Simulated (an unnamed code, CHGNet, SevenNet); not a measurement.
**How the lattice constant a of chalcopyrite AgAlSe2 moves with the method**

No measured value is used here.

```tsv
level (code)	value (Å)
CHGNet 0.3.0 (CHGNet)	6.023
CHGNet-r²SCAN (CHGNet)	6.128
SevenNet-l3i5 (SevenNet)	6.055
LDA (unnamed code)	___
PBE (unnamed code)	___
PBEsol (unnamed code)	5.907
r²SCAN (unnamed code)	6.003
HSE06 (unnamed code)	6.009
```

Q: Some entries are withheld; supply them.

A: 
- LDA (unnamed code), value (Å): 5.826
- PBE (unnamed code), value (Å): 6.029

Cutoffs and k meshes differ between the levels. The unnamed code's density-functional and Hartree–Fock values are scalar-relativistic unless marked +SOC, with PAW data made under PBE.

Machine-learned potentials (CHGNet 0.3.0, CHGNet-r²SCAN, SevenNet-l3i5) are trained on DFT data, which may include these solids.
